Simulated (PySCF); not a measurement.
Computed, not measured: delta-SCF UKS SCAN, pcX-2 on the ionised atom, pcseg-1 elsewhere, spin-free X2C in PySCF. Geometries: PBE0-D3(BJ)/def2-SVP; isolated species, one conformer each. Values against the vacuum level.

Question: Rank by computed C 1s binding energy, lowest first.
A. C4 in `[CH3:1][CH:2]([CH3:3])[C:4]([NH2:5])=[O:6]`
B. C3 in `[CH3:1][CH2:2][CH2:3][C:4]([NH2:5])=[O:6]`
C. C1 in `[CH3:1][CH:2]([CH3:3])[O:4][SiH2:5][SiH:6]([SiH3:7])[SiH3:8]`
D. C4 in `[CH3:1][N:2]([CH3:3])[C:4](=[O:5])[GeH2:6][O:7][SiH3:8]`
E. C2 in `[CH3:1][C:2](=[O:3])[N:4]([CH3:5])[CH3:6]`

Answer: C (290.57 eV), B (290.89 eV), D (292.88 eV), E (293.25 eV), A (293.61 eV).

The highest is bonded to O (double bond), N and C, the lowest to C and 3 H; the range is 3.04 eV.

Question: Order these sites by rising O 1s binding energy.
A. O7 in `[CH3:1][N:2]([CH3:3])[C:4](=[O:5])[GeH2:6][O:7][SiH3:8]`
B. Oxygen in `O([SiH2][SiH]([SiH3])[SiH3])C(C)C`
C. Oxygen in `CCCC(N)=O`
D. Oxygen in `CC(=O)N(C)C`

Answer: D (536.45 eV), C (536.90 eV), A (537.19 eV), B (537.50 eV).

From the lowest up, the atoms are bonded to: C (double bond) (536.45); C (double bond) (536.90); Ge and Si (537.19); C and Si (537.50).

Question: Rank by computed Si 1s binding energy, lowest first.
A. Si5 in `[CH3:1][CH:2]([CH3:3])[O:4][SiH2:5][SiH:6]([SiH3:7])[SiH3:8]`
B. Silicon in `[SiH3+]`
C. Silicon in `CN(C)[C](=O)[GeH2][O][SiH3]`

Answer: A (1846.54 eV), C (1847.18 eV), B (1857.39 eV).

The highest is bonded to 3 H in a species of charge +1, the lowest to O, 2 H and Si; the range is 10.85 eV.

Timing: 6 timed runs behind this (inputs of 4 to 24 atoms) took 2.7 s to 3.1 min of wall time each (median 43 s), on one thread of various Arm Neoverse and Intel Xeon processors (where recorded). Some hosts were shared with other jobs.
